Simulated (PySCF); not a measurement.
Cards and structures have been mixed up. Pair them.

Structures:
1. `[SiH3]O[Si]1(S)SCCS1` (C2H8OS3Si2)
2. `F[C@@H]1C[C@]2(F)CC[C@H]1C2` (C7H10F2)
3. `C/N=C/CC[Si@@H](N)O[SiH3]` (C4H14N2OSi2)
4. `C=Nc1cccc(C#CC)c1` (C10H9N)
5. `FCF` (CH2F2)
6. `C=C/C([O-])=C\[S@](C)=O` ([C5H7O2S]-)

Card P (geometry GFN2-xTB):
* Rotational constants A, B, C: 1.163, 0.625, 0.590 GHz
* HOMO energy (PBE0/pcSseg-1): -6.96 eV
* 13C chemical shifts (computed TMS as zero) by class (GIAO PBE0/pcSseg-1): 41.9 (2 C) ppm
* Point group: C1
* Dipole moment (PBE0/pcSseg-1): 1.47 D

Card Q (geometry GFN2-xTB):
- Rotational constants A, B, C: 1.369, 0.672, 0.578 GHz
- HOMO energy (PBE0/pcSseg-1): -6.82 eV
- Isotropic shieldings of nuclei other than C and H, by class (GIAO PBE0/pcSseg-1): -99 (1 N), 233 (1 N), 308 (1 O), 371 (1 Si), 394 (1 Si) ppm
- 13C chemical shifts (computed TMS as zero) by class (GIAO PBE0/pcSseg-1): 170.2 (1 C), 50.6 (1 C), 35.2 (1 C), 16.6 (1 C) ppm
- Dipole moment (PBE0/pcSseg-1): 1.98 D

Card R (geometry GFN2-xTB):
* Rotational constants A, B, C: 49.689, 10.815, 9.445 GHz
* Isotropic shieldings of nuclei other than C and H, by class (GIAO PBE0/pcSseg-1): 328 (2 F) ppm
* Dipole moment (PBE0/pcSseg-1): 1.95 D
* Point group: C2v
* Largest of the computed one-bond spin–spin couplings (means over like bonds) (B3LYP/pcJ-1): 19F–13C -301.8 (×2), 13C–1H +184.2 (×2) Hz

Card S (geometry GFN2-xTB):
- Rotational constants A, B, C: 2.104, 0.612, 0.480 GHz
- Isotropic shieldings of nuclei other than C and H, by class (GIAO PBE0/pcSseg-1): -145 (1 N) ppm
- 13C chemical shifts (computed TMS as zero) by class (GIAO PBE0/pcSseg-1): 157.2 (1 C), 154.5 (1 C), 135.7 (1 C), 134.2 (1 C), 129.9 (1 C), 129.3 (1 C), 124.5 (1 C), 96.0 (1 C), 87.3 (1 C), 5.8 (1 C) ppm
- Point group: C1

Card T (geometry GFN2-xTB):
* Rotational constants A, B, C: 3.290, 1.019, 0.899 GHz
* Isotropic shieldings of nuclei other than C and H, by class (GIAO PBE0/pcSseg-1): -3 (1 O), 285 (1 O), 168 (1 S) ppm
* 13C chemical shifts (computed TMS as zero) by class (GIAO PBE0/pcSseg-1): 170.0 (1 C), 147.7 (1 C), 111.4 (1 C), 101.4 (1 C), 56.9 (1 C) ppm
* Point group: C1

Card U (geometry GFN2-xTB):
- Rotational constants A, B, C: 2.738, 1.488, 1.318 GHz
- Dipole moment (PBE0/pcSseg-1): 1.39 D
- Point group: C1
- Isotropic shieldings of nuclei other than C and H, by class (GIAO PBE0/pcSseg-1): 374 (1 F), 381 (1 F) ppm
- HOMO energy (PBE0/pcSseg-1): -8.51 eV

Species are written as SMILES; each is one conformer at its optimised geometry, gas phase, non-relativistic unless stated; the electronic structure was computed with PySCF and density fitting. NMR classes are plain means over equivalent atoms (diastereotopic ones count apart unless rotation or inversion swaps them), as if these changed places fast.

Which card belongs to which structure?

P = 1, Q = 3, R = 5, S = 4, T = 6, U = 2. What ties each card to its structure:
- 1 (card P), C2H8OS3Si2, monoisotopic mass 199.9 u, 8 heavy atoms: 2 C in 1 class; an asymmetric top with C = 0.590 GHz; dipole 1.47 D.
- 2 (card U), C7H10F2, monoisotopic mass 132.1 u, 9 heavy atoms: an asymmetric top with C = 1.318 GHz; dipole 1.39 D.
- 3 (card Q), C4H14N2OSi2, monoisotopic mass 162.1 u, 9 heavy atoms: 4 C in 4 classes; the least shielded carbon (170.2 ppm) is an imine carbon; an asymmetric top with C = 0.578 GHz; dipole 1.98 D.
- 4 (card S), C10H9N, monoisotopic mass 143.1 u, 11 heavy atoms: 10 C in 10 classes; the least shielded carbon (157.2 ppm) is an aromatic carbon bearing nitrogen; an asymmetric top with C = 0.480 GHz, the lowest such constant on the cards.
- 5 (card R), CH2F2, monoisotopic mass 52.0 u, 3 heavy atoms: point group C2v; an asymmetric top with C = 9.445 GHz, the highest such constant on the cards; dipole 1.95 D.
- 6 (card T), [C5H7O2S]-, monoisotopic mass 131.0 u, 8 heavy atoms: 5 C in 5 classes; the least shielded carbon (170.0 ppm) is a vinylic carbon bearing oxygen; an asymmetric top with C = 0.899 GHz.

Wall time of the runs: B3LYP/pcJ-1 indirect spin-spin coupling (5 atoms), 3.4 s; PBE0/pcSseg-1 NMR shielding (6 runs, 5 to 23 atoms), 2.4 to 74 s each. They ran on one thread of various Arm Neoverse and Intel Xeon processors (where recorded). The times give a sense of scale, and aren't a controlled comparison. Some hosts were shared, so the times are rough.
